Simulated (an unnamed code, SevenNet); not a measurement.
For zinc-blende AlN (metastable phase), the machine-learned potential SevenNet-0 (trained on PBE and PBE+U data) gives:

```
Property              Result
-------------------  -------
lattice parameter a  4.400 Å
bulk modulus B0      201 GPa
```

Problem. What does Hartree–Fock (hard PAW; the unnamed code) give for the same quantities?

Solution. 
- lattice constant a: 4.363 Å (shrinks by 0.8 %)
- bulk modulus: 230 GPa (grows by 14 %)

Changes are worked out from the printed values.

Unless a cell is named, each level is at its own relaxed cell (SevenNet-0 10.65, Hartree–Fock 10.38 Å³/atom).
